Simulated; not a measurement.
Input (RPA@PBE/def2-TZVPP):

Input:
```yaml
crystal:
  periodic: [false, false, false]
  atoms:
    - {symbol: Li, position_ang: [-0.00000000, -0.00000000, -0.42396811]}
    - {symbol: H, position_ang: [0.00000000, 0.00000000, 1.27190434]}
basis:
  gaussian:
    orbitals: def2-TZVPP
hamiltonian:
  xc: pbe
total_charge: -1
magnetization: {spin_polarized: true, initial_magnetization: 1}
correlation: {method: rpa, electrons: outside_noble_gas}
```

End of the output:

```
integrals: 0.00 GiB planned
220 factors; integrals over basis functions are off by at most 1.0e-3 eV
mean field: 0.06 GiB planned
mean field evaluation 1: about -219.0125 eV, gradient 1.5e0 eV
mean field evaluation 2: about -218.9994 eV, gradient 1.5e0 eV
mean field evaluation 4: about -219.0401 eV, gradient 2.6e-1 eV
mean field evaluation 8: about -219.0410 eV, gradient 2.8e-3 eV
mean field evaluation 16: about -217.4328 eV, gradient 1.4e0 eV
mean field -219.04095898 eV, -8.0496067711 hartree, gradient 6.8e-6 eV, S^2 0.750741; 0 other end points of the search recorded, 0 dependent functions left out
1 core orbitals not correlated
reference -217.07148488 eV, -7.9772299330 hartree; 2, 1 occupied and 30, 31 virtual orbitals, 220 factors
Total energy: -219.25080764 eV, -8.0573185672 hartree
```
